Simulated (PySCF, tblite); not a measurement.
Isomers of C3H6NP, one GFN2-xTB conformer each. Single-point energies are computed at PBE0/pcSseg-1 (PySCF, gas phase, no added dispersion term), electronic only.

```
  SMILES  GFN2-xTB relative energy (kJ/mol)
  N#CCCP                                8.3
CN(C)C#P                               19.3
  CPCC#N                                0.0
```

Conformers: `[N:1]#[C:2][CH2:3][CH2:4][PH2:5]` with C2–C3–C4–P5 180°, C3–C4–P5–H 46° and -46°; `[CH3:1][PH:2][CH2:3][C:4]#[N:5]` with C1–P2–C3–C4 -55°.

**Question.** What does PBE0/pcSseg-1 give for the same structures?

**Answer.** 
```csv
SMILES,PBE0/pcSseg-1 E (Eh),PBE0/pcSseg-1 (kJ/mol),GFN2-xTB (kJ/mol),point group
CPCC#N,-513.64035,0.0,0.0,C1
N#CCCP,-513.63322,18.7,8.3,Cs
CN(C)C#P,-513.60483,93.3,19.3,Cs
```

Both levels put the same isomer lowest; measured from each level's own lowest isomer, the values differ by up to 74.0 kJ/mol (CN(C)C#P: 19.3 against 93.3). As drawn, the lowest has a C≡N group, which the highest lacks.

**Question.** Which frontier levels, dipoles and rotational constants go with these structures?

**Answer.** 
```csv
SMILES,"HOMO (eV, PBE0/pcSseg-1)",LUMO (eV),dipole (D),"A, B, C (MHz)"
CPCC#N,-7.54,0.11,2.84,"7070, 2688, 2189"
N#CCCP,-7.84,-0.10,3.22,"22530, 1485, 1434"
CN(C)C#P,-5.72,-0.76,3.81,"9232, 2245, 1850"
```

**Question.** What happens when harmonic zero-point energies from GFN2-xTB frequencies are added?

**Answer.** 
```
  SMILES  ZPE (kJ/mol)  electronic (kJ/mol)  with ZPE (kJ/mol)
  CPCC#N         212.9                  0.0                0.0
  N#CCCP         211.5                 18.7               17.3
CN(C)C#P         224.3                 93.3              104.7
```

The zero-point energies span 12.8 kJ/mol. The order is unchanged.

**Question.** As an exercise, what shares would exp(−E/RT) give at 2000 K from these electronic energies alone (no entropy, no degeneracies)?

**Answer.** RT = 16.629 kJ/mol: CPCC#N 75.3 %, N#CCCP 24.4 %, CN(C)C#P 0.3 %.

Wall times with 11 atoms in the input, where recorded: PBE0/pcSseg-1 NMR shielding in PySCF (3 runs), 16 to 30 s each. They ran on one thread of Arm Neoverse N1 (where recorded). The times give a sense of scale. Some hosts were shared with other jobs.
